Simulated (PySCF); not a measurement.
# BH4−: NMR shifts at several levels of theory, part 2 of 2

PySCF 2.14.0. Atoms count from 0. Earlier steps stand in the parts before.

## Step 8: NMR shieldings: B3LYP/pcSseg-1

The job: settings as JSON, then the geometry in Å.

```
{"job": {"kind": "nmr", "xc": "B3LYP", "basis": "pcSseg-1", "pop": false}, "charge": -1, "multiplicity": 1}
B      0.003479     0.001115    -0.006871
H     -0.797952    -0.835735    -0.482061
H      0.168810    -0.225522     1.213668
H     -0.459399     1.154941    -0.158265
H      1.102302    -0.089099    -0.600840
```

With the program's defaults for keys left out, this is: GIAO B3LYP/pcSseg-1 NMR shielding, non-relativistic, gas phase.

The program printed:

```text
coarse grid: 3568 points
cycle   1  E = -27.1822436361  dE = -2.761e-01  |g| = 4.063e-01  |ddm| = 1.544e+00
cycle   2  E = -27.1795564442  dE =  2.687e-03  |g| = 4.326e-01  |ddm| = 1.134e+00
cycle   3  E = -27.2541996103  dE = -7.464e-02  |g| = 3.496e-03  |ddm| = 5.481e-01
cycle   4  E = -27.2542040384  dE = -4.428e-06  |g| = 4.490e-04  |ddm| = 7.702e-03
final grid: 32696 points
cycle   5  E = -27.2614992222  dE = -3.358e-06  |g| = 9.696e-04  |ddm| = 4.631e-03
cycle   6  E = -27.2614991769  dE =  4.531e-08  |g| = 1.088e-03  |ddm| = 2.491e-03
cycle   7  E = -27.2614996057  dE = -4.288e-07  |g| = 2.389e-05  |ddm| = 1.137e-03
cycle   8  E = -27.2614996060  dE = -2.527e-10  |g| = 3.214e-06  |ddm| = 3.872e-05
converged SCF energy = -27.2614996060

GIAO shielding tensors (ppm)
atom      isotropic    diamagn.    paramagn.     s11        s22        s33       span
  0 B      147.670     187.236     -39.566    147.669    147.670    147.672      0.004
  1 H       31.642      30.238       1.404     30.528     30.528     33.871      3.343
  2 H       31.642      30.238       1.405     30.528     30.528     33.870      3.343
  3 H       31.642      30.238       1.404     30.528     30.528     33.870      3.343
  4 H       31.642      30.239       1.404     30.528     30.528     33.871      3.343
```

Run time: 0.7 s. Hardware: 1 thread, shared host.

Key values: δ B0 -49.8, H1 -0.26 ppm (means over like atoms).

## Step 9: Shielding tensors: mPW1PW91/pcSseg-1

The job: settings as JSON, then the geometry in Å.

```
{"job": {"kind": "nmr", "xc": "mPW1PW91", "basis": "pcSseg-1", "pop": false}, "charge": -1, "multiplicity": 1}
B      0.003479     0.001115    -0.006871
H     -0.797952    -0.835735    -0.482061
H      0.168810    -0.225522     1.213668
H     -0.459399     1.154941    -0.158265
H      1.102302    -0.089099    -0.600840
```

Level: GIAO mPW1PW91/pcSseg-1 NMR shielding, non-relativistic, gas phase.

The program printed:

```text
coarse grid: 3568 points
cycle   1  E = -27.1693375413  dE = -2.814e-01  |g| = 3.895e-01  |ddm| = 1.529e+00
cycle   2  E = -27.1815662794  dE = -1.223e-02  |g| = 3.746e-01  |ddm| = 1.024e+00
cycle   3  E = -27.2360279789  dE = -5.446e-02  |g| = 3.646e-03  |ddm| = 4.483e-01
cycle   4  E = -27.2360324873  dE = -4.508e-06  |g| = 3.509e-04  |ddm| = 6.573e-03
final grid: 32696 points
cycle   5  E = -27.2419619237  dE = -4.336e-06  |g| = 7.356e-04  |ddm| = 8.051e-03
cycle   6  E = -27.2419619671  dE = -4.334e-08  |g| = 5.990e-04  |ddm| = 1.307e-03
cycle   7  E = -27.2419620896  dE = -1.225e-07  |g| = 5.408e-05  |ddm| = 6.418e-04
cycle   8  E = -27.2419620908  dE = -1.176e-09  |g| = 2.606e-06  |ddm| = 8.522e-05
cycle   9  E = -27.2419620908  dE = -3.581e-12  |g| = 5.861e-07  |ddm| = 8.115e-06
converged SCF energy = -27.2419620908

GIAO shielding tensors (ppm)
atom      isotropic    diamagn.    paramagn.     s11        s22        s33       span
  0 B      150.934     187.963     -37.029    150.932    150.934    150.936      0.004
  1 H       31.580      30.090       1.489     30.378     30.378     33.983      3.605
  2 H       31.580      30.090       1.490     30.378     30.378     33.983      3.605
  3 H       31.579      30.090       1.489     30.378     30.378     33.983      3.605
  4 H       31.580      30.092       1.488     30.378     30.378     33.983      3.605
```

Run time: 0.8 s. Hardware: 1 thread, shared host.

This run: δ B0 -50.1, H1 -0.26 ppm (means over like atoms).

## Step 10: NMR shieldings: WP04/pcSseg-1

The job: settings as JSON, then the geometry in Å.

```
{"job": {"kind": "nmr", "xc": "WP04", "basis": "pcSseg-1", "pop": false}, "charge": -1, "multiplicity": 1}
B      0.003479     0.001115    -0.006871
H     -0.797952    -0.835735    -0.482061
H      0.168810    -0.225522     1.213668
H     -0.459399     1.154941    -0.158265
H      1.102302    -0.089099    -0.600840
```

Method: GIAO WP04/pcSseg-1 NMR shielding, non-relativistic, gas phase.

The program printed:

```text
coarse grid: 3568 points
cycle   1  E = -28.2127976327  dE = -3.281e-01  |g| = 4.573e-01  |ddm| = 1.601e+00
cycle   2  E = -28.2091974069  dE =  3.600e-03  |g| = 4.813e-01  |ddm| = 1.277e+00
cycle   3  E = -28.3027925353  dE = -9.360e-02  |g| = 3.352e-03  |ddm| = 6.373e-01
cycle   4  E = -28.3027959105  dE = -3.375e-06  |g| = 8.420e-04  |ddm| = 1.298e-02
final grid: 32696 points
cycle   5  E = -28.3115332681  dE = -7.866e-06  |g| = 9.119e-04  |ddm| = 7.116e-03
cycle   6  E = -28.3115332954  dE = -2.739e-08  |g| = 9.938e-04  |ddm| = 2.663e-03
cycle   7  E = -28.3115336601  dE = -3.646e-07  |g| = 3.842e-05  |ddm| = 1.102e-03
cycle   8  E = -28.3115336606  dE = -5.780e-10  |g| = 6.081e-06  |ddm| = 6.147e-05
converged SCF energy = -28.3115336606

GIAO shielding tensors (ppm)
atom      isotropic    diamagn.    paramagn.     s11        s22        s33       span
  0 B      139.780     187.230     -47.450    139.778    139.779    139.781      0.004
  1 H       32.079      30.930       1.149     31.135     31.135     33.967      2.832
  2 H       32.079      30.931       1.148     31.135     31.135     33.967      2.832
  3 H       32.079      30.930       1.149     31.135     31.135     33.966      2.832
  4 H       32.079      30.930       1.150     31.135     31.135     33.967      2.832
```

It took 0.5 s on 1 thread, shared host.

This run: δ B0 -44.1, H1 -0.52 ppm (means over like atoms).

## Step 11: NMR shieldings: B97-2/pcSseg-1

The job: settings as JSON, then the geometry in Å.

```
{"job": {"kind": "nmr", "xc": "B97-2", "basis": "pcSseg-1", "pop": false}, "charge": -1, "multiplicity": 1}
B      0.003479     0.001115    -0.006871
H     -0.797952    -0.835735    -0.482061
H      0.168810    -0.225522     1.213668
H     -0.459399     1.154941    -0.158265
H      1.102302    -0.089099    -0.600840
```

Level: GIAO B97-2/pcSseg-1 NMR shielding, non-relativistic, gas phase.

The program printed:

```text
coarse grid: 3568 points
cycle   1  E = -27.1657803595  dE = -2.747e-01  |g| = 3.871e-01  |ddm| = 1.537e+00
cycle   2  E = -27.1744514211  dE = -8.671e-03  |g| = 3.864e-01  |ddm| = 1.065e+00
cycle   3  E = -27.2332154332  dE = -5.876e-02  |g| = 4.106e-03  |ddm| = 4.786e-01
cycle   4  E = -27.2332211897  dE = -5.757e-06  |g| = 4.766e-04  |ddm| = 6.455e-03
final grid: 32696 points
cycle   5  E = -27.2378941288  dE = -5.144e-06  |g| = 5.943e-04  |ddm| = 9.300e-03
cycle   6  E = -27.2378941750  dE = -4.626e-08  |g| = 4.173e-04  |ddm| = 8.726e-04
cycle   7  E = -27.2378942330  dE = -5.798e-08  |g| = 7.695e-05  |ddm| = 5.053e-04
cycle   8  E = -27.2378942353  dE = -2.263e-09  |g| = 4.321e-06  |ddm| = 9.672e-05
cycle   9  E = -27.2378942353  dE = -7.624e-12  |g| = 1.156e-06  |ddm| = 9.418e-06
converged SCF energy = -27.2378942353

GIAO shielding tensors (ppm)
atom      isotropic    diamagn.    paramagn.     s11        s22        s33       span
  0 B      150.616     187.816     -37.200    150.614    150.615    150.617      0.004
  1 H       31.633      30.188       1.446     30.470     30.470     33.960      3.491
  2 H       31.633      30.187       1.447     30.470     30.470     33.961      3.491
  3 H       31.633      30.187       1.446     30.470     30.470     33.960      3.491
  4 H       31.634      30.189       1.445     30.470     30.470     33.961      3.491
```

It took 0.5 s on 1 thread, shared host.

This run: δ B0 -48.8, H1 -0.26 ppm (means over like atoms).

## Step 12: Shielding tensors: CAM-B3LYP/pcSseg-1

The job: settings as JSON, then the geometry in Å.

```
{"job": {"kind": "nmr", "xc": "CAM-B3LYP", "basis": "pcSseg-1", "pop": false}, "charge": -1, "multiplicity": 1}
B      0.003479     0.001115    -0.006871
H     -0.797952    -0.835735    -0.482061
H      0.168810    -0.225522     1.213668
H     -0.459399     1.154941    -0.158265
H      1.102302    -0.089099    -0.600840
```

Method: GIAO CAM-B3LYP/pcSseg-1 NMR shielding, non-relativistic, gas phase.

The program printed:

```text
coarse grid: 3568 points
cycle   1  E = -27.1734255415  dE = -3.091e-01  |g| = 3.212e-01  |ddm| = 1.508e+00
cycle   2  E = -27.2000958035  dE = -2.667e-02  |g| = 2.330e-01  |ddm| = 7.311e-01
cycle   3  E = -27.2197145533  dE = -1.962e-02  |g| = 6.361e-03  |ddm| = 2.271e-01
cycle   4  E = -27.2197348304  dE = -2.028e-05  |g| = 7.026e-04  |ddm| = 2.031e-02
cycle   5  E = -27.2197351756  dE = -3.452e-07  |g| = 8.198e-05  |ddm| = 2.650e-03
final grid: 32696 points
cycle   6  E = -27.2267621164  dE = -2.356e-06  |g| = 5.672e-04  |ddm| = 3.419e-03
cycle   7  E = -27.2267621835  dE = -6.715e-08  |g| = 4.069e-04  |ddm| = 9.567e-04
cycle   8  E = -27.2267622395  dE = -5.596e-08  |g| = 1.774e-05  |ddm| = 3.768e-04
cycle   9  E = -27.2267622397  dE = -2.250e-10  |g| = 2.117e-06  |ddm| = 5.001e-05
converged SCF energy = -27.2267622397

GIAO shielding tensors (ppm)
atom      isotropic    diamagn.    paramagn.     s11        s22        s33       span
  0 B      149.772     186.609     -36.838    149.770    149.772    149.774      0.004
  1 H       31.571      30.059       1.512     30.362     30.362     33.990      3.628
  2 H       31.571      30.059       1.512     30.362     30.362     33.990      3.628
  3 H       31.571      30.059       1.512     30.361     30.361     33.990      3.628
  4 H       31.571      30.060       1.511     30.362     30.362     33.990      3.628
```

Run time: 0.5 s. Hardware: 1 thread, shared host.

Key values: δ B0 -50.4, H1 -0.24 ppm (means over like atoms).

## Step 13: Nuclear shieldings: wB97X-D/pcSseg-1

The job: settings as JSON, then the geometry in Å.

```
{"job": {"kind": "nmr", "xc": "wB97X-D", "basis": "pcSseg-1", "pop": false}, "charge": -1, "multiplicity": 1}
B      0.003479     0.001115    -0.006871
H     -0.797952    -0.835735    -0.482061
H      0.168810    -0.225522     1.213668
H     -0.459399     1.154941    -0.158265
H      1.102302    -0.089099    -0.600840
```

With the program's defaults for keys left out, this is: GIAO wB97X-D/pcSseg-1 NMR shielding, non-relativistic, gas phase.

The program printed:

```text
coarse grid: 3568 points
cycle   1  E = -27.1976303887  dE = -3.128e-01  |g| = 2.900e-01  |ddm| = 1.504e+00
cycle   2  E = -27.2282815068  dE = -3.065e-02  |g| = 1.684e-01  |ddm| = 6.109e-01
cycle   3  E = -27.2378149730  dE = -9.533e-03  |g| = 1.003e-02  |ddm| = 1.522e-01
cycle   4  E = -27.2378601198  dE = -4.515e-05  |g| = 8.221e-04  |ddm| = 3.040e-02
cycle   5  E = -27.2378606949  dE = -5.752e-07  |g| = 1.975e-04  |ddm| = 4.409e-03
final grid: 32696 points
cycle   6  E = -27.2431165216  dE = -1.483e-05  |g| = 2.538e-03  |ddm| = 8.189e-03
cycle   7  E = -27.2431178920  dE = -1.370e-06  |g| = 1.368e-03  |ddm| = 3.207e-03
cycle   8  E = -27.2431185430  dE = -6.510e-07  |g| = 1.085e-04  |ddm| = 1.426e-03
cycle   9  E = -27.2431185493  dE = -6.311e-09  |g| = 1.393e-05  |ddm| = 3.240e-04
cycle  10  E = -27.2431185495  dE = -2.175e-10  |g| = 1.977e-06  |ddm| = 1.003e-04
converged SCF energy = -27.2431185495

GIAO shielding tensors (ppm)
atom      isotropic    diamagn.    paramagn.     s11        s22        s33       span
  0 B      151.792     187.183     -35.391    151.785    151.794    151.795      0.010
  1 H       31.576      30.071       1.506     30.337     30.337     34.055      3.718
  2 H       31.577      30.071       1.506     30.338     30.338     34.055      3.717
  3 H       31.576      30.071       1.506     30.337     30.337     34.055      3.718
  4 H       31.577      30.072       1.505     30.338     30.338     34.056      3.718
```

It took 0.7 s on 1 thread, shared host.

Key values: δ B0 -50.2, H1 -0.20 ppm (means over like atoms).

## Step 14: Run by run: NMR shifts

Shifts (ppm), means over like atoms, with basis size and wall time:

```csv
run,H1,B0,functions,time
PBE0/pcSseg-0,0.52,-48.0,17,0.2 s
PBE0/pcSseg-3,-0.33,-53.5,204,5.5 s
HF/pcSseg-1,-0.05,-38.7,37,0.1 s
PBE/pcSseg-1,-0.32,-55.0,37,0.6 s
KT2/pcSseg-1,-0.37,-52.9,37,0.6 s
KT3/pcSseg-1,-0.37,-50.0,37,0.7 s
B3LYP/pcSseg-1,-0.26,-49.8,37,0.7 s
mPW1PW91/pcSseg-1,-0.26,-50.1,37,0.8 s
WP04/pcSseg-1,-0.52,-44.1,37,0.5 s
B97-2/pcSseg-1,-0.26,-48.8,37,0.5 s
CAM-B3LYP/pcSseg-1,-0.24,-50.4,37,0.5 s
wB97X-D/pcSseg-1,-0.20,-50.2,37,0.7 s
```

## Step 15: Results

The summary covers parts 1 to 2.

| quantity | value |
| --- | --- |
| 1H shifts against TMS (PBE0/pcSseg-0, means over atoms taken as alike) | 0.52 ppm |
| 11B shifts against BF3·OEt2 (PBE0/pcSseg-0) | -48.0 ppm |
| range of the shift of B0 | -55.0 to -38.7 ppm |

Single values in the summary come from the first run of each kind that ended normally (PBE0/pcSseg-0), which need not be the best level. In ppm, B0 moves most: its shift spreads over 16.2 ppm, from -55.0 (PBE/pcSseg-1) to -38.7 (HF/pcSseg-1). Most of that comes from the computed reference, not from the atom's own shielding.
